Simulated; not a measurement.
Job for the program: R-PBE/def2-TZVPPD on CH4S (SMILES CS). Files ending in .json are basis or fitting sets from the Basis Set Exchange.

Input:
```yaml
crystal:
  periodic: [false, false, false]
  atoms:
    - {symbol: C, position_ang: [1.16878456, 0.09359459, 4.28288106]}
    - {symbol: S, position_ang: [-0.63864542, -0.08870962, 4.12906316]}
    - {symbol: H, position_ang: [1.55685850, 0.81177001, 3.56262620]}
    - {symbol: H, position_ang: [1.36574608, 0.46475906, 5.28718116]}
    - {symbol: H, position_ang: [1.67155222, -0.86390123, 4.15979472]}
    - {symbol: H, position_ang: [-0.63209750, -0.58340233, 2.86780896]}
basis:
  gaussian:
    orbitals: def2-TZVPPD.json
hamiltonian:
  xc: {name: PBE}
scf: {lower_state_search: off}
```

Output:

```
WARN dft: RAYON_NUM_THREADS=1 ignored (pool sized by the plan → 1); use --threads N
Functional definition: PBE
these checks for a lower state are left out or cut short: stability, starts, cluster_reference, orbital_swaps, neighbouring_geometries, increment
integrals: 0.05 GiB planned
728 factors; their error is unknown
mean field: 0.46 GiB planned
mean field evaluation 1: about -11925.3987 eV, gradient 5.4e1 eV
mean field evaluation 2: about -11914.0061 eV, gradient 7.9e1 eV
mean field evaluation 4: about -11932.0900 eV, gradient 4.2e0 eV
mean field evaluation 8: about -11932.1290 eV, gradient 3.1e-2 eV
mean field evaluation 16: about -11932.1043 eV, gradient 4.4e-5 eV
mean field -11932.10432707 eV, -438.4967461489 hartree, gradient 2.5e-6 eV, S^2 0.000000; 0 other end points of the search recorded, 0 dependent functions left out
reference -11932.10437942 eV, -438.4967480727 hartree; 13, 13 occupied and 143, 143 virtual orbitals, 728 factors
Total energy: -11932.10437942 eV, -438.4967480727 hartree
Checks for a lower state left out: stability, starts, cluster_reference, orbital_swaps, neighbouring_geometries, increment
```

The calculation finished and met its thresholds.

Cost: very roughly 1.3 core-seconds.
